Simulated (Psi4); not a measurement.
# C2HO (ethynyloxy radical) at U-wB97X-V/cc-pVTZ

Aim: the energy change on altering one bond length of C2HO (ethynyloxy radical) at U-wB97X-V/cc-pVTZ, from 2 runs. 

The calculation is run with Psi4 1.11.

2 further runs of the same task are left out: 2 set aside as unsound or not needed.

## 1. The system as given

C2HO: 4 atoms, total charge 0, spin state doublet. SMILES: `C#C[O]`. The shape is that of a PBE0-D4/def2-TZVP optimisation.

Bond lengths: C1–C2 1.288 Å, C2–O3 1.167 Å, C1–H4 1.072 Å. Angles: C1–C2–O3 170.9°, C2–C1–H4 137.7°.

## 2. A single-point energy at U-wB97X-V/cc-pVTZ

Input file input.dat:

```
memory 1600 MB

molecule geom {
  0 2
  C     -0.562500     0.217400    -0.417800
  C      0.342300    -0.396600     0.262400
  O      1.068800    -1.106500     0.836800
  H     -0.793100     1.225500    -0.701600
  symmetry c1
}

set globals {
  reference            uks
  puream               true
  e_convergence        1e-09
  d_convergence        1e-08
  scf_type             pk
  dft_radial_points    99
  dft_spherical_points 590
  maxiter              200
}

energy_value = energy('wb97x-v/cc-pVTZ')
```

Command:

```console
$ psi4 -i input.dat -o output.dat -n 1
```

output.dat:

```text
[...]
  Running in c1 symmetry.
[...]
  Nuclear repulsion =   52.604309608544852
[...]
  Multiplicity = 2
[...]
  Nalpha       = 11
  Nbeta        = 10
[...]
    Number of basis functions: 104
[...]
   @UKS iter   1:  -151.86293412605980   -7.35985e-01   3.83328e-03 ADIIS/DIIS
[...]
   @UKS iter  14:  -151.92584397690430   -1.90994e-11   9.54744e-09 DIIS
[...]
   @S^2 Observed:                7.602035530E-01
[...]
    Orbital Energies [Eh]
    ---------------------
    Alpha Occupied:
       1A    -19.295022     2A    -10.400187     3A    -10.321180
       4A     -1.262717     5A     -0.926036     6A     -0.672515
       7A     -0.627562     8A     -0.598618     9A     -0.575041
      10A     -0.393025    11A     -0.375192
    Alpha Virtual:
      12A      0.097487    13A      0.130594    14A      0.138233
      15A      0.215349    16A      0.304190    17A      0.354867
      18A      0.380004    19A      0.410303    20A      0.442961
      21A      0.443627    22A      0.503047    23A      0.573626
      24A      0.607668    25A      0.621205    26A      0.663515
[...]
  @UKS Final Energy:  -151.92584397690430
   => Energetics <=
    Nuclear Repulsion Energy =             52.6043096085448525
    One-Electron Energy =                -309.4475349868745297
    Two-Electron Energy =                 118.6638146060664099
    DFT Exchange-Correlation Energy =     -13.8330426358115695
    Empirical Dispersion Energy =           0.0000000000000000
    VV10 Nonlocal Energy =                  0.0866094311705594
    Total Energy =                       -151.9258439769043036
[...]
 Multipole Moments:
 ------------------------------------------------------------------------------------
     Multipole            Electronic (a.u.)      Nuclear  (a.u.)        Total (a.u.)
 ------------------------------------------------------------------------------------
 L = 1.  Multiply by 2.5417464519 to convert [e a0] to [Debye]
 Dipole X            :          0.9586196           -1.0521430           -0.0935234
 Dipole Y            :         -0.9313242            1.5713089            0.6399847
 Dipole Z            :          0.7570542           -0.9021909           -0.1451367
 Magnitude           :                                                    0.6628663
[...]
```

Wall time 43 s (1 thread of Intel Xeon 6975P-C (Granite Rapids), shared host); peak memory 0.77 GiB.

## 3. The distorted shape at the same level

Input file input.dat:

```
memory 1600 MB

molecule {
  0 2
  C     -0.780455     0.430375    -0.590124
  C      0.124345    -0.183625     0.090076
  O      1.068800    -1.106500     0.836800
  H     -1.011055     1.438475    -0.873924
  symmetry c1
}

set {
  basis                cc-pVTZ
  reference            uks
  puream               true
  e_convergence        1e-09
  d_convergence        1e-08
  scf_type             pk
  dft_radial_points    99
  dft_spherical_points 590
  maxiter              200
}

E = energy('wb97x-v')
```

Command:

```console
$ psi4 -i input.dat -o output.dat -n 1
```

output.dat:

```text
[...]
  Running in c1 symmetry.
[...]
  Nuclear repulsion =   46.166846053474181
[...]
  Multiplicity = 2
[...]
  Nalpha       = 11
  Nbeta        = 10
[...]
    Number of basis functions: 104
[...]
   @UKS iter   1:  -151.76819981714812   -1.14388e+00   3.59619e-03 DIIS/ADIIS
[...]
   @UKS iter  18:  -151.83157724367717   -1.34435e-11   9.25414e-09 DIIS
[...]
   @S^2 Observed:                7.895162669E-01
[...]
    Orbital Energies [Eh]
    ---------------------
    Alpha Occupied:
       1A    -19.328353     2A    -10.407255     3A    -10.346905
       4A     -1.142496     5A     -0.924052     6A     -0.682921
       7A     -0.594446     8A     -0.545290     9A     -0.505938
      10A     -0.422197    11A     -0.405152
    Alpha Virtual:
      12A      0.050857    13A      0.087604    14A      0.090387
      15A      0.162090    16A      0.273706    17A      0.362985
      18A      0.365171    19A      0.389889    20A      0.421424
      21A      0.464623    22A      0.502177    23A      0.542900
      24A      0.592713    25A      0.629611    26A      0.666749
[...]
  @UKS Final Energy:  -151.83157724367717
   => Energetics <=
    Nuclear Repulsion Energy =             46.1668460534741811
    One-Electron Energy =                -296.8880816567594820
    Two-Electron Energy =                 112.4641110867818554
    DFT Exchange-Correlation Energy =     -13.6612359633120075
    Empirical Dispersion Energy =           0.0000000000000000
    VV10 Nonlocal Energy =                  0.0867832361382719
    Total Energy =                       -151.8315772436771738
[...]
 Multipole Moments:
 ------------------------------------------------------------------------------------
     Multipole            Electronic (a.u.)      Nuclear  (a.u.)        Total (a.u.)
 ------------------------------------------------------------------------------------
 L = 1.  Multiply by 2.5417464519 to convert [e a0] to [Debye]
 Dipole X            :          0.7813787           -1.1312107           -0.3498319
 Dipole Y            :         -0.9149046            1.6485699            0.7336653
 Dipole Z            :          0.6373091           -0.9647049           -0.3273959
 Magnitude           :                                                    0.8762621
[...]
```

Run time: 53 s. Hardware: 1 thread of Intel Xeon 6975P-C (Granite Rapids), shared host; peak memory 0.76 GiB.

## 4. Outcome

At U-wB97X-V/cc-pVTZ:

| quantity | value |
| --- | --- |
| first shape: total energy | -151.92584 Eh |
| first shape: dipole moment | 1.68 D |
| first shape: HOMO energy (highest over α and β) | -9.79 eV |
| first shape: LUMO energy (lowest over α and β) | -2.04 eV |
| first shape: ⟨S²⟩ | 0.760 |
| distorted shape: total energy | -151.83158 Eh |
| distorted shape: dipole moment | 2.23 D |
| distorted shape: HOMO energy (highest over α and β) | -10.61 eV |
| distorted shape: LUMO energy (lowest over α and β) | -2.82 eV |
| distorted shape: ⟨S²⟩ | 0.790 |
| energy change with the C2–O3 bond stretched from 1.167 to 1.517 Å | 2.565 eV |

In words: With the C2–O3 bond stretched from 1.167 to 1.517 Å the energy rises by 2.57 eV (247 kJ/mol). The first shape isn't relaxed at this level, so the change isn't measured from a minimum.
